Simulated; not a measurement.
Molecular dynamics of CHN

Input:

```yaml
crystal:
  periodic: [false, false, false]
  atoms:
    - { symbol: C, position_ang: [-0.005849, -0.025462, -0.0059] }
    - { symbol: "N", position_ang: [0.25663, 1.080494, 0.259836] }
    - { symbol: H, position_ang: [-0.25078, -1.055032, -0.253946] }
basis:
  gaussian: { orbitals: def2-SVP }
hamiltonian:
  xc: pbe
md:
  timestep: 1.0
  n_steps: 600
  ensemble: nvt_langevin
  temperature: 200.0
  initial_velocities: maxwell_boltzmann
  seed: 471423
  friction: 0.01
scf:
  lower_state_search: "off"
```

Run as:

```bash
$ dft run input.yaml --threads 1 --pin off --max-ram 2048MiB --backend cpu --events-out ev --progress --plain --runs-dir out
```

It starts from a relaxed structure.

Output, in part (step lines, the closing report, with atoms numbered from 0):

```
md step     0: t =     0.00 fs  T =   133.3 K  F+E_penalty+E_count = -2537.13405946 eV  E_kin = 0.051704 eV  (13 SCF iters)
md step     1: t =     1.00 fs  T =   136.2 K  F+E_penalty+E_count = -2537.12936661 eV  E_kin = 0.052812 eV  (20 SCF iters)
md step     2: t =     2.00 fs  T =   129.7 K  F+E_penalty+E_count = -2537.12080286 eV  E_kin = 0.050303 eV  (20 SCF iters)
md step     3: t =     3.00 fs  T =   115.6 K  F+E_penalty+E_count = -2537.11656964 eV  E_kin = 0.044847 eV  (19 SCF iters)
md step     4: t =     4.00 fs  T =   105.5 K  F+E_penalty+E_count = -2537.11605575 eV  E_kin = 0.040898 eV  (20 SCF iters)
md step     5: t =     5.00 fs  T =    90.1 K  F+E_penalty+E_count = -2537.11245287 eV  E_kin = 0.034925 eV  (20 SCF iters)
md step     6: t =     6.00 fs  T =    59.0 K  F+E_penalty+E_count = -2537.10422525 eV  E_kin = 0.022877 eV  (21 SCF iters)
md step     7: t =     7.00 fs  T =    61.9 K  F+E_penalty+E_count = -2537.09784479 eV  E_kin = 0.024017 eV  (21 SCF iters)
[... lines left out ...]
md step   597: t =   597.00 fs  T =   201.5 K  F+E_penalty+E_count = -2537.10619639 eV  E_kin = 0.078139 eV  (21 SCF iters)
md step   598: t =   598.00 fs  T =   171.7 K  F+E_penalty+E_count = -2537.09926114 eV  E_kin = 0.066574 eV  (21 SCF iters)
md step   599: t =   599.00 fs  T =   123.1 K  F+E_penalty+E_count = -2537.08599381 eV  E_kin = 0.047749 eV  (21 SCF iters)
md step   600: t =   600.00 fs  T =    87.4 K  F+E_penalty+E_count = -2537.07162713 eV  E_kin = 0.033910 eV  (22 SCF iters)
Total energy: -2537.07164411 eV, -93.2356632323 hartree
Atom 0 at     0.193308     0.021585    -0.406113 Å, force     0.140551    -2.082957    -0.852951 eV/Å
Atom 1 at     0.134958     0.928509     0.295113 Å, force    -0.143225     2.171780     1.274063 eV/Å
Atom 2 at     0.258240    -0.949721    -0.874445 Å, force     0.002674    -0.088823    -0.421113 eV/Å
Dipole moment:     0.031498    -0.480199    -0.301419 e Å
```

The steps, from the saved trajectory:

```tsv
time (fs)	T (K)	potential energy less start (eV)
0.0	133	0.000
20.0	146	0.020
40.0	235	0.015
60.0	183	0.018
80.0	134	0.018
100.0	81	0.016
120.0	77	0.015
140.0	244	0.017
160.0	203	0.049
180.0	123	0.067
200.0	179	0.038
220.0	147	0.006
240.0	91	0.024
260.0	244	0.007
280.0	208	0.045
300.0	235	0.030
320.0	283	0.038
340.0	195	0.042
360.0	296	0.040
380.0	200	0.020
400.0	200	0.033
420.0	256	0.004
440.0	76	0.041
460.0	121	0.032
480.0	136	0.035
500.0	108	0.040
520.0	251	0.022
540.0	326	0.033
560.0	280	0.017
580.0	163	0.045
600.0	87	0.062
```

All steps were run. A run of 0.6 ps of so small a system gives no equilibrium averages.

The same pairs are bonded in the first frame and the last. Pairs count as bonded within 1.25 times the sum of covalent radii (0.12 Å more for H–H).

Last frame:

```xyz
3
Properties=species:S:1:pos:R:3
C 0.193 0.022 -0.406
N 0.135 0.928 0.295
H 0.258 -0.950 -0.874
```

Time of the run: 120 s on 1 CPU thread of a shared host.
